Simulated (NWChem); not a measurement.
# CH4S3 (SMILES CSSS) at 3 levels

Wanted: a comparison of 3 runs (HF/STO-3G, HF/3-21G, B3LYP/6-31G*) of CH4S3. 

Program for the calculation: NWChem 7.3.0.

## (1) Starting point

CH4S3: 8 atoms, total charge 0, spin state singlet. As SMILES, `CSSS`. The shape is that of a PBE0-D4/def2-TZVP optimisation. This is one conformer, not always the lowest.

Bond lengths: C1–S2 1.801 Å, S2–S3 2.030 Å, S3–S4 2.056 Å, C1–H5 1.089 Å, C1–H6 1.092 Å, C1–H7 1.090 Å, S4–H8 1.347 Å. Angles: C1–S2–S3 102.8°, S2–S3–S4 107.7°, S2–C1–H5 110.8°, S2–C1–H6 106.4°, S2–C1–H7 110.2°, S3–S4–H8 98.3°, H5–C1–H6 109.6°, H5–C1–H7 110.6°, H6–C1–H7 109.1°.

## (2) Energy and forces at HF/STO-3G (run 1)

File sp.nw:

```
start sp
title "CH4S3 gradient"
memory stack 880 mb heap 220 mb global 1100 mb
charge 0
geometry noautosym nocenter noautoz
  C    -0.366300    1.334000   -0.435400
  S     0.853800    0.635100    0.690700
  S     1.307800   -1.140400   -0.181900
  S    -0.177000   -2.476100    0.306200
  H     0.045200    1.431600   -1.439100
  H    -0.615700    2.322700   -0.044000
  H    -1.264900    0.717100   -0.447100
  H     0.309100   -2.881100    1.494900
end
basis spherical bse
  * library STO-3G
end
scf
  singlet
  rhf
  thresh 1e-08
  maxiter 80
  print medium
end
task scf gradient
```

Started as:

```sh
$ nwchem sp.nw > sp.out
```

What it wrote:

```text
[...]
  functions       =    36
[...]
  wavefunction    = RHF
[...]
         Total SCF energy =  -1219.259409680246
      One-electron energy =  -2250.101921460988
      Two-electron energy =    752.175461890137
 Nuclear repulsion energy =    278.667049890605
        Time for solution =      1.3s
[...]
                         RHF ENERGY GRADIENTS
    atom               coordinates                        gradient
                 x          y          z           x          y          z
   1 C      -0.692207   2.520894  -0.822787   -0.004390   0.002169  -0.005992
   2 S       1.613448   1.200165   1.305234    0.004609  -0.015103  -0.016646
   3 S       2.471384  -2.155044  -0.343741   -0.013948   0.014299   0.015690
   4 S      -0.334481  -4.679151   0.578634    0.005159   0.003234  -0.011452
   5 H       0.085416   2.705332  -2.719505    0.006353  -0.000992  -0.000623
   6 H      -1.163504   4.389267  -0.083148    0.001083   0.004953   0.005779
   7 H      -2.390314   1.355123  -0.844896   -0.000583  -0.004923   0.005201
   8 H       0.584114  -5.444490   2.824951    0.001718  -0.003637   0.008043
[...]
```

It took 2.1 s on 1 thread of AMD EPYC 9R45 (Zen 5), shared host; peak memory 0.099 GiB.

## (3) Energy and gradient at HF/3-21G (run 2)

File run.py:

```python
from ase import Atoms
from ase.calculators.nwchem import NWChem

mol = Atoms(['C', 'S', 'S', 'S', 'H', 'H', 'H', 'H'], positions=[
    [-0.366300, 1.334000, -0.435400],
    [0.853800, 0.635100, 0.690700],
    [1.307800, -1.140400, -0.181900],
    [-0.177000, -2.476100, 0.306200],
    [0.045200, 1.431600, -1.439100],
    [-0.615700, 2.322700, -0.044000],
    [-1.264900, 0.717100, -0.447100],
    [0.309100, -2.881100, 1.494900],
])

calc = NWChem(
    label='ch4s3',
    theory='scf',
    memory='2200 mb',
    basis='3-21G',
    basispar='spherical bse',
    scf={'nopen': '0', 'rhf': None, 'thresh': '1e-08', 'maxiter': '80'},
)
mol.calc = calc

forces = mol.get_forces()
print(f"energy = {mol.get_potential_energy():.6f} eV")
print("forces (eV/A):")
for s, f in zip(mol.symbols, forces):
    print(f"{s:2s} {f[0]:10.5f} {f[1]:10.5f} {f[2]:10.5f}")
print("dipole (e A):", mol.get_dipole_moment().round(4))
```

Started as:

```sh
$ export ASE_NWCHEM_COMMAND="nwchem PREFIX.nwi > PREFIX.nwo"
$ python run.py
```

What it wrote:

```text
energy = -33377.761522 eV
forces (eV/A):
C    -1.38670    0.80882   -1.17469
S     0.23109    2.81829    2.77139
S     3.56854   -1.08130   -2.73941
S    -2.54318   -2.24658    0.86415
H    -0.15895   -0.05152    0.36720
H     0.07595   -0.36566   -0.17324
H     0.30966    0.24112   -0.04314
H    -0.09642   -0.12310    0.12773
dipole (e A): [-0.2525  0.1935  0.0648]
```

The calculator wrote ch4s3.nwi:

```
title "ch4s3"

permanent_dir ch4s3

scratch_dir ch4s3

start ch4s3

geometry units angstrom nocenter noautosym noautoz
  C  -3.6630000000000001e-01 1.3340000000000001e+00 -4.3540000000000001e-01
  S  8.5380000000000000e-01 6.3510000000000000e-01 6.9069999999999998e-01
  S  1.3078000000000001e+00 -1.1404000000000001e+00 -1.8190000000000001e-01
  S  -1.7699999999999999e-01 -2.4761000000000002e+00 3.0620000000000003e-01
  H  4.5199999999999997e-02 1.4316000000000000e+00 -1.4391000000000000e+00
  H  -6.1570000000000003e-01 2.3227000000000002e+00 -4.3999999999999997e-02
  H  -1.2648999999999999e+00 7.1709999999999996e-01 -4.4710000000000000e-01
  H  3.0909999999999999e-01 -2.8811000000000000e+00 1.4948999999999999e+00
end

memory 2200 mb

basis spherical bse noprint
   * library 3-21G
end

scf
  nopen 0
  rhf
  thresh 1e-08
  maxiter 80
end

task scf gradient
```

ch4s3.nwo:

```text
Northwest Computational Chemistry Package (NWChem) 7.3.0
             --------------------------------------------------------

           Job information
           ---------------

    nwchem branch   = 7.3.0
    use scalapack   = T
    input           = ch4s3.nwi
    prefix          = ch4s3.
    data base       = ch4s3/ch4s3.db
    status          = startup
    nproc           =        1

           Memory information
           ------------------

    heap     =     72089598 doubles =      550.0 Mbytes
    stack    =     72089595 doubles =      550.0 Mbytes
    global   =    144179200 doubles =     1100.0 Mbytes (distinct from heap & stack)
    total    =    288358393 doubles =     2200.0 Mbytes
    verify   = yes
    hardfail = no

[... 122 lines left out ...]
 Total energy =   -1227.541310
[... 1 line left out ...]
 2-e energy   =     743.840954
[... 8 lines left out ...]
 Convergence threshold     :          1.000E-08
[... 12 lines left out ...]
       Final RHF  results
[... 3 lines left out ...]
      One-electron energy =  -2249.987624127598
[... 1 line left out ...]
 Nuclear repulsion energy =    278.667049890605
[... 47 lines left out ...]
                       ROHF Final Molecular Orbital Analysis
[... 220 lines left out ...]
                         RHF ENERGY GRADIENTS

    atom               coordinates                        gradient
                 x          y          z           x          y          z
   1 C      -0.692207   2.520894  -0.822787    0.026967  -0.015729   0.022844
   2 S       1.613448   1.200165   1.305234   -0.004494  -0.054807  -0.053895
   3 S       2.471384  -2.155044  -0.343741   -0.069397   0.021028   0.053273
[... 4 lines of this table left out ...]
   8 H       0.584114  -5.444490   2.824951    0.001875   0.002394  -0.002484

                 ----------------------------------------
                 |  Time  |  1-e(secs)   |  2-e(secs)   |
                 ----------------------------------------
                 |  CPU   |       0.00   |       0.24   |
                 ----------------------------------------
                 |  WALL  |       0.00   |       0.24   |
                 ----------------------------------------

 Task  times  cpu:        1.8s     wall:        1.8s
 Total times  cpu:        1.8s     wall:        1.8s
```

It took 2.7 s on 1 thread of AMD EPYC 9R45 (Zen 5), shared host; peak memory 0.1 GiB.

## (4) Energy and gradient at B3LYP/6-31G(d) (Cartesian functions) (run 3)

File run.py:

```python
from ase import Atoms
from ase.calculators.nwchem import NWChem

atoms = Atoms('CSSSHHHH', positions=[
    [-0.366300, 1.334000, -0.435400],
    [0.853800, 0.635100, 0.690700],
    [1.307800, -1.140400, -0.181900],
    [-0.177000, -2.476100, 0.306200],
    [0.045200, 1.431600, -1.439100],
    [-0.615700, 2.322700, -0.044000],
    [-1.264900, 0.717100, -0.447100],
    [0.309100, -2.881100, 1.494900],
])

calc = NWChem(
    label='ch4s3',
    theory='dft',
    memory='2200 mb',
    basis='6-31G*',
    dft={'xc': 'b3lyp', 'mult': '1', 'grid': 'xfine', 'convergence': 'energy 1e-08', 'iterations': '100', 'mulliken': None},
)
atoms.calc = calc

forces = atoms.get_forces()
print("Total energy (eV):", round(atoms.get_potential_energy(), 6))
print("forces (eV/A):")
for s, f in zip(atoms.symbols, forces):
    print(f"{s:2s} {f[0]:10.5f} {f[1]:10.5f} {f[2]:10.5f}")
print("dipole (e A):", atoms.get_dipole_moment().round(4))
```

Started as:

```sh
$ export ASE_NWCHEM_COMMAND="nwchem PREFIX.nwi > PREFIX.nwo"
$ python run.py
```

What it wrote:

```text
Total energy (eV): -33608.321046
forces (eV/A):
C    -0.27804    0.20245   -0.23222
S     0.28133    0.62411    0.77082
S     0.81854   -0.20728   -0.61110
S    -0.64339   -0.60025    0.04443
H    -0.01548    0.03039   -0.12182
H    -0.05060    0.09040   -0.00129
H    -0.11899   -0.01697   -0.05019
H     0.00668   -0.12285    0.20137
dipole (e A): [-0.2083  0.1615  0.0286]
```

The calculator wrote ch4s3.nwi:

```
title "ch4s3"

permanent_dir ch4s3

scratch_dir ch4s3

start ch4s3

geometry units angstrom nocenter noautosym noautoz
  C  -3.6630000000000001e-01 1.3340000000000001e+00 -4.3540000000000001e-01
  S  8.5380000000000000e-01 6.3510000000000000e-01 6.9069999999999998e-01
  S  1.3078000000000001e+00 -1.1404000000000001e+00 -1.8190000000000001e-01
  S  -1.7699999999999999e-01 -2.4761000000000002e+00 3.0620000000000003e-01
  H  4.5199999999999997e-02 1.4316000000000000e+00 -1.4391000000000000e+00
  H  -6.1570000000000003e-01 2.3227000000000002e+00 -4.3999999999999997e-02
  H  -1.2648999999999999e+00 7.1709999999999996e-01 -4.4710000000000000e-01
  H  3.0909999999999999e-01 -2.8811000000000000e+00 1.4948999999999999e+00
end

memory 2200 mb

basis noprint
   * library 6-31G*
end

dft
  xc b3lyp
  mult 1
  grid xfine
  convergence energy 1e-08
  iterations 100
  mulliken
end

task dft gradient
```

ch4s3.nwo:

```text
Northwest Computational Chemistry Package (NWChem) 7.3.0
             --------------------------------------------------------

           Job information
           ---------------

    nwchem branch   = 7.3.0
    use scalapack   = T
    input           = ch4s3.nwi
    prefix          = ch4s3.
    data base       = ch4s3/ch4s3.db
    status          = startup
    nproc           =        1

           Memory information
           ------------------

    heap     =     72089598 doubles =      550.0 Mbytes
    stack    =     72089595 doubles =      550.0 Mbytes
    global   =    144179200 doubles =     1100.0 Mbytes (distinct from heap & stack)
    total    =    288358393 doubles =     2200.0 Mbytes
    verify   = yes
    hardfail = no

[... 104 lines left out ...]
  convergence criterion.
[... 40 lines left out ...]
          Spatial weights used:  Erf1
[... 31 lines left out ...]
 Total energy =   -1233.471434
[... 47 lines left out ...]
         Total DFT energy =    -1235.083027955523
[... 3 lines left out ...]
 Nuclear repulsion energy =      278.667049890605
[... 628 lines left out ...]
          Convergence on gradient requested:  5.00D-04
[... 27 lines left out ...]
          total energy or number of iterations.
[... 26 lines left out ...]
                         DFT ENERGY GRADIENTS

    atom               coordinates                        gradient
                 x          y          z           x          y          z
   1 C      -0.692207   2.520894  -0.822787    0.005407  -0.003937   0.004516
   2 S       1.613448   1.200165   1.305234   -0.005471  -0.012137  -0.014990
   3 S       2.471384  -2.155044  -0.343741   -0.015918   0.004031   0.011884
[... 4 lines of this table left out ...]
   8 H       0.584114  -5.444490   2.824951   -0.000130   0.002389  -0.003916

                 ----------------------------------------
                 |  Time  |  1-e(secs)   |  2-e(secs)   |
                 ----------------------------------------
                 |  CPU   |       0.00   |       1.66   |
                 ----------------------------------------
                 |  WALL  |       0.00   |       1.66   |
                 ----------------------------------------

 Task  times  cpu:       21.5s     wall:       21.5s
 Total times  cpu:       21.5s     wall:       21.5s
```

Run time: 23 s. Hardware: 1 thread of AMD EPYC 9R45 (Zen 5), shared host; peak memory 0.15 GiB.

## (5) The series

```
run                               level  Cartesian functions  iteration cap   energy (Eh)  dipole moment (D)  HOMO energy (eV)  LUMO energy (eV)  wall time
  1                           HF/STO-3G                   no             80  -1219.259410               0.66             -6.81              8.57      2.1 s
  2                            HF/3-21G                   no             80  -1226.610122               1.56            -10.18              2.06      2.7 s
  3  B3LYP/6-31G* (Cartesian functions)                  yes            100  -1235.083028               1.27             -6.77             -1.27       23 s
```

## (6) What came out

```
                       quantity           value
            run 3: total energy  -1235.08303 Eh
           run 3: dipole moment          1.27 D
             run 3: HOMO energy        -6.77 eV
             run 3: LUMO energy        -1.27 eV
           run 3: HOMO–LUMO gap         5.50 eV
run 3: largest force on an atom      1.042 eV/Å
```

What this shows: The dipole moment (its size) runs from 0.66 D (HF/STO-3G) to 1.56 D (HF/3-21G). The HOMO–LUMO gap runs from 5.50 eV (B3LYP/6-31G*) to 15.39 eV (HF/STO-3G). The two ends differ in method and basis. In run 1 the basis is minimal, so the values are rough. All runs together took 27 s, the longest 23 s.
